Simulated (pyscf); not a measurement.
This saddle point was located with ωB97X-D3(BJ)/def2-SVP in PySCF.

```xyz
10

F     -1.1090    -0.4993     2.1675
Si    -1.4350    -0.2548     0.6227
F     -1.1336    -1.6351    -0.1449
F     -3.0000     0.0246     0.4493
O     -0.4562     0.8798    -0.1133
H     -0.9566     1.7506     0.6655
F      1.6077    -0.3749    -0.6683
C      0.6551     0.2491    -1.3311
F      1.1047     1.3461    -1.8944
H      0.0954    -0.4078    -2.0117
```
Charge 0, spin multiplicity 2.

Surface: doublet, charge 0. Lowest wavenumbers (cm⁻¹): 1748i, 35, 53, 127, 205.

Question: Name the species on either side of this saddle.

Answer: `[OH][Si]([F])([F])[F]` + `[F][CH][F]` [doublet] ⇌ `[F][CH]([F])[O][Si]([F])([F])[F]` + `[H]` [doublet], a substitution at O read from left to right: H–O broken and C–O formed. At ωB97M-D3(BJ)/def2-TZVP it lies +51.4 kcal/mol from the left side and +38.5 kcal/mol from the right (each side as separated species at their lowest minima found). This is the saddle that the search found; another between the same sides may lie lower. The angle at the attacked O is 156°.
